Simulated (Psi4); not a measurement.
# CH3BCl (SMILES C[B]Cl) at UMP2/aug-cc-pVDZ

What is the vertical doublet–quartet gap of CH3BCl at UMP2/aug-cc-pVDZ? Input form: a Python script.

The calculation is run with Psi4 1.11.

2 further runs of the same task are left out: 2 that didn't finish.

## (1) The structure to begin with

CH3BCl: 6 atoms, total charge 0, spin state doublet. As SMILES, `C[B]Cl`. Geometry: relaxed at PBE0-D4/def2-TZVP.

Bond lengths: C1–B2 1.544 Å, B2–Cl3 1.727 Å, C1–H4 1.099 Å, C1–H5 1.095 Å, C1–H6 1.091 Å. Angles: C1–B2–Cl3 126.1°, B2–C1–H4 106.5°, B2–C1–H5 113.2°, B2–C1–H6 113.0°, H4–C1–H5 107.2°, H4–C1–H6 106.6°, H5–C1–H6 109.9°.

## (2) The energy at UMP2/aug-cc-pVDZ

ch3bcl.xyz

```xyz
6
CH3BCl
C     -0.289900     0.325200    -0.312400
B      0.195300    -1.059500     0.167700
Cl     1.467800    -1.355700     1.297800
H     -1.073500     0.641700     0.390700
H      0.494200     1.088800    -0.289700
H     -0.752000     0.295400    -1.300400
```

job.py

```python
import psi4

psi4.set_memory(2200000000)
psi4.set_num_threads(1)
psi4.core.set_output_file('run.log', False)

with open('ch3bcl.xyz') as f:
    atoms = ''.join(f.readlines()[2:])
m = psi4.geometry('0 2\n' + atoms + 'symmetry c1\nno_reorient\nno_com')

psi4.set_options({
    'basis': 'aug-cc-pVDZ',
    'reference': 'uhf',
    'puream': True,
    'e_convergence': 1e-09,
    'd_convergence': 1e-08,
    'scf_type': 'pk',
    'num_frozen_docc': 7,
    'mp2_type': 'conv',
    'maxiter': 100,
})

e_tot, wfn = psi4.energy("mp2", return_wfn=True)
print(f'mp2 energy: {e_tot:.10f} Eh')
for k, v in sorted(psi4.core.scalar_variables().items()):
    print(f'{k:45s} {v:18.10f}')
```

Started as:

```
python job.py
```

run.log:

```text
[...]
  Running in c1 symmetry.
[...]
  Nuclear repulsion =   76.029351716677780
[...]
  Multiplicity = 2
[...]
  Nalpha       = 16
  Nbeta        = 15
[...]
    Number of basis functions: 100
[...]
   @UHF iter   1:  -523.69367540340011   -5.36833e-01   4.03184e-03 DIIS/ADIIS
[...]
   @UHF iter  15:  -523.79764878669675   -1.04592e-11   6.53769e-09 DIIS
[...]
   @S^2 Observed:                7.543010133E-01
[...]
    Orbital Energies [Eh]
    ---------------------
    Alpha Occupied:
       1A   -104.839827     2A    -11.226467     3A    -10.568538
       4A     -8.036244     5A     -8.033385     6A     -8.032973
       7A     -7.680125     8A     -1.126995     9A     -0.974276
      10A     -0.663179    11A     -0.588151    12A     -0.571213
      13A     -0.544663    14A     -0.487284    15A     -0.484071
      16A     -0.332751
    Alpha Virtual:
      17A      0.036053    18A      0.048082    19A      0.051587
      20A      0.055215    21A      0.069300    22A      0.080173
      23A      0.099029    24A      0.101269    25A      0.141978
[...]
  @UHF Final Energy:  -523.79764878669675
   => Energetics <=
    Nuclear Repulsion Energy =             76.0293517166777804
    One-Electron Energy =                -871.7417343404611074
    Two-Electron Energy =                 271.9147338370866578
    Total Energy =                       -523.7976487866967545
  UHF NO Occupations:
  HONO-2 :   14  A 1.9996467
  HONO-1 :   15  A 1.9987229
[...]
 Multipole Moments:
 ------------------------------------------------------------------------------------
     Multipole            Electronic (a.u.)      Nuclear  (a.u.)        Total (a.u.)
 ------------------------------------------------------------------------------------
 L = 1.  Multiply by 2.5417464519 to convert [e a0] to [Debye]
 Dipole X            :        -43.4765586           43.1961157           -0.2804429
 Dipole Y            :         46.4992605          -46.0475234            0.4517371
 Dipole Z            :        -37.7134270           37.4681668           -0.2452602
 Magnitude           :                                                    0.5855486
[...]
	SCS-MP2 Total Energy (a.u.)        :  -524.14999040889109
	SOS-MP2 Total Energy (a.u.)        :  -524.12043771012418
	SCSN-MP2 Total Energy (a.u.)       :  -523.95368703618590
[...]
	SOS-PI-MP2 Total Energy (a.u.)     :  -524.17423586402879
[...]
	MP2 Total Energy (a.u.)            :  -524.15529765252029
[...]
```

Standard output:

```text
mp2 energy: -524.1552976525 Eh
CURRENT CORRELATION ENERGY                         -0.3576488658
CURRENT ENERGY                                   -524.1552976525
CURRENT REFERENCE ENERGY                         -523.7976487867
DD SOLVATION ENERGY                                 0.0000000000
HF KINETIC ENERGY                                 523.8442688363
HF POTENTIAL ENERGY                             -1047.6419176229
HF TOTAL ENERGY                                  -523.7976487867
HF VIRIAL RATIO                                     1.9999110040
MP2 CORRELATION ENERGY                             -0.3576488658
MP2 DOUBLES ENERGY                                 -0.3576488658
MP2 OPPOSITE-SPIN CORRELATION ENERGY               -0.2689907695
MP2 SAME-SPIN CORRELATION ENERGY                   -0.0886580963
MP2 SINGLES ENERGY                                  0.0000000000
MP2 TOTAL ENERGY                                 -524.1552976525
NUCLEAR REPULSION ENERGY                           76.0293517167
ONE-ELECTRON ENERGY                              -871.7417343405
PCM POLARIZATION ENERGY                             0.0000000000
PE ENERGY                                           0.0000000000
SCF ITERATION ENERGY                             -523.7976487867
SCF ITERATIONS                                     15.0000000000
SCF TOTAL ENERGY                                 -523.7976487867
SCS(N)-MP2 CORRELATION ENERGY                      -0.1560382495
SCS(N)-MP2 TOTAL ENERGY                          -523.9536870362
SCS-MP2 CORRELATION ENERGY                         -0.3523416222
SCS-MP2 TOTAL ENERGY                             -524.1499904089
SCS-MP2-VDW CORRELATION ENERGY                     -0.3886372331
SCS-MP2-VDW TOTAL ENERGY                         -524.1862860198
SOS-MP2 CORRELATION ENERGY                         -0.3227889234
SOS-MP2 TOTAL ENERGY                             -524.1204377101
SOS-PI-MP2 CORRELATION ENERGY                      -0.3765870773
SOS-PI-MP2 TOTAL ENERGY                          -524.1742358640
TWO-ELECTRON ENERGY                               271.9147338371
```

It took 17 s on 1 thread of AMD EPYC 7R43 (Zen 3), shared host; peak memory 0.61 GiB.

## (3) The quartet at the same level

run.py

```python
import psi4

psi4.set_memory('2200 MB')
psi4.set_num_threads(1)
psi4.core.set_output_file('psi4.out', False)

m = psi4.geometry("""
0 4
C     -0.289900     0.325200    -0.312400
B      0.195300    -1.059500     0.167700
Cl     1.467800    -1.355700     1.297800
H     -1.073500     0.641700     0.390700
H      0.494200     1.088800    -0.289700
H     -0.752000     0.295400    -1.300400
symmetry c1
""")

psi4.set_options({
    'basis': 'aug-cc-pVDZ',
    'reference': 'uhf',
    'puream': True,
    'e_convergence': 1e-09,
    'd_convergence': 1e-08,
    'scf_type': 'pk',
    'num_frozen_docc': 7,
    'mp2_type': 'conv',
    'maxiter': 100,
})

energy_value, wavefunction = psi4.energy('mp2', return_wfn=True)
print(f'mp2 energy: {energy_value:.10f} Eh')
```

Started as:

```
python run.py
```

psi4.out:

```text
[...]
  Running in c1 symmetry.
[...]
  Nuclear repulsion =   76.029351716677795
[...]
  Multiplicity = 4
[...]
  Nalpha       = 17
  Nbeta        = 14
[...]
    Number of basis functions: 100
[...]
   @UHF iter   1:  -523.40935159677531   -2.52509e-01   4.81387e-03 ADIIS/DIIS
[...]
   @UHF iter  29:  -523.57829620261509   -2.16005e-12   2.94153e-09 DIIS
[...]
   @S^2 Observed:                3.764296047E+00
[...]
    Orbital Energies [Eh]
    ---------------------
    Alpha Occupied:
       1A   -104.981764     2A    -11.196379     3A    -10.706404
       4A     -8.191712     5A     -8.167723     6A     -8.166523
       7A     -7.583130     8A     -1.263214     9A     -0.941599
      10A     -0.732430    11A     -0.676786    12A     -0.613861
      13A     -0.551399    14A     -0.537445    15A     -0.515361
      16A     -0.317098    17A     -0.230779
    Alpha Virtual:
      18A      0.035255    19A      0.049821    20A      0.052820
      21A      0.057462    22A      0.079437    23A      0.089411
      24A      0.104886    25A      0.129911    26A      0.149012
[...]
  @UHF Final Energy:  -523.57829620261509
   => Energetics <=
    Nuclear Repulsion Energy =             76.0293517166777946
    One-Electron Energy =                -870.1637908271602555
    Two-Electron Energy =                 270.5561429078673541
    Total Energy =                       -523.5782962026150926
  UHF NO Occupations:
  HONO-2 :   15  A 1.0000000
  HONO-1 :   16  A 1.0000000
[...]
 Multipole Moments:
 ------------------------------------------------------------------------------------
     Multipole            Electronic (a.u.)      Nuclear  (a.u.)        Total (a.u.)
 ------------------------------------------------------------------------------------
 L = 1.  Multiply by 2.5417464519 to convert [e a0] to [Debye]
 Dipole X            :          4.4226457           -3.5303973            0.8922483
 Dipole Y            :         -4.9498291            4.9722252            0.0223961
 Dipole Z            :          3.9591039           -3.1260542            0.8330497
 Magnitude           :                                                    1.2208933
[...]
	SCS-MP2 Total Energy (a.u.)        :  -523.90481346802653
	SOS-MP2 Total Energy (a.u.)        :  -523.87660335271107
	SCSN-MP2 Total Energy (a.u.)       :  -523.72724561148073
[...]
	SOS-PI-MP2 Total Energy (a.u.)     :  -523.92632121106044
[...]
	MP2 Total Energy (a.u.)            :  -523.91151584030820
[...]
```

The script printed:

```text
mp2 energy: -523.9115158403 Eh
```

Wall time 18 s (1 thread of AMD EPYC 7R43 (Zen 3), shared host); peak memory 0.59 GiB.

## (4) What came out

At UMP2/aug-cc-pVDZ, 7 core orbitals frozen:

| quantity | value |
| --- | --- |
| doublet: total energy | -524.15530 Eh |
| doublet: HOMO energy (Hartree–Fock orbitals) (highest over α and β) | -9.05 eV |
| doublet: LUMO energy (Hartree–Fock orbitals) (lowest over α and β) | 0.81 eV |
| doublet: correlation energy (7 core orbitals frozen) | -357.6 mEh |
| doublet: ⟨S²⟩ of the reference determinant | 0.754 |
| quartet: total energy | -523.91152 Eh |
| quartet: HOMO energy (Hartree–Fock orbitals) (highest over α and β) | -6.28 eV |
| quartet: LUMO energy (Hartree–Fock orbitals) (lowest over α and β) | -3.19 eV |
| quartet: correlation energy (7 core orbitals frozen) | -333.2 mEh |
| quartet: ⟨S²⟩ of the reference determinant | 3.764 |
| vertical energy of the quartet above the doublet | 6.634 eV |

**Reading.** At this shape the quartet lies 6.63 eV (153 kcal/mol) above the doublet.
